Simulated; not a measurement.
## Computed against measured: atomisation enthalpy at 298 K

6 molecules with nitrogen; the atomisation enthalpy at 298 K in kJ/mol, computed less measured. Shapes, held fixed at every level: PBE0-D4/def2-TZVP. Flexible molecules stand in one conformer, not always the lowest. Thermal terms are harmonic and unscaled (PBE0-D4/def2-TZVP); the spin-orbit lowering of the free atoms is taken from their spectra. Programs: an electronic-structure code. Measured values: Active Thermochemical Tables, CRC Handbook of Chemistry and Physics.

Levels: A = HF/3-21G; B = HF/def2-SVP; C = wB97M-V/def2-TZVPP; D = CCSD(T)/def2-TZVPP.

| molecule | from tabulated heats | A | B | C | D |
| --- | --- | --- | --- | --- | --- |
| HOCN (cyanic acid) | 1671 | -923 | -685 | +6 | -70 |
| NH3 (ammonia) | 1172 | -521 | -422 | +3 | -39 |
| H3NO (hydroxylamine) | 1419 | -806 | -642 | +7 | -58 |
| HNO3 (peroxynitrous acid) | 1451 | -1418 | -1059 | +10 | -89 |
| N2H4 (hydrazine) | 1721 | -911 | -726 | +15 | -73 |
| C4H11N (tert-butylamine) | 5859 | -1809 | -1537 | +12 | -145 |

**Question.** Sum up the errors.

**Answer.** 
| level | kind | mean error | mean absolute error | worst case |
| --- | --- | --- | --- | --- |
| HF/3-21G | Hartree–Fock | -1064.7 | 1064.7 | C4H11N |
| HF/def2-SVP | Hartree–Fock | -845.2 | 845.2 | C4H11N |
| wB97M-V/def2-TZVPP | range-separated hybrid | +8.8 | 8.8 | N2H4 |
| CCSD(T)/def2-TZVPP | coupled cluster or CI | -79.0 | 79.0 | C4H11N |

On this set wB97M-V/def2-TZVPP has the smallest mean absolute error and HF/3-21G the largest. HF/3-21G is too low in 6 of 6; HF/def2-SVP is too low in 6 of 6; wB97M-V/def2-TZVPP is too high in 6 of 6; CCSD(T)/def2-TZVPP is too low in 6 of 6. Heats of the atoms come from ATcT where it has them. The levels differ in basis as well as in method. For HF/def2-SVP and CCSD(T)/def2-TZVPP the error tends to grow with the atomisation enthalpy. Hartree–Fock lacks correlation and underbinds. Correlated wave functions converge slowly with the basis. T1 is large for HNO3 (0.025), so single-reference values are less sure there. The set is small.

Run times: 54 timed runs behind this took 0.02 s to 10 min of wall time each (median 0.4 s), on 1 to 4 threads of various AMD EPYC, Arm Neoverse and Intel Xeon processors (where recorded). Among them: CCSD(T)/def2-SVP single point (6 runs), 0.35 to 10 s each on 2 to 4 threads; wB97M-V/def2-TZVPP single point (6 runs), 1.2 to 19 s each on 2 to 4 threads; CCSD(T)/def2-TZVPP single point (6 runs), 1.6 s to 10 min each on 2 to 4 threads; PBE0-D4/def2-TZVP vibrational analysis (6 runs), 7.5 s to 5.1 min each on 2 to 4 threads. The times give a sense of scale, and aren't a controlled comparison. Some hosts were shared, so the times are rough. The program was a development build.
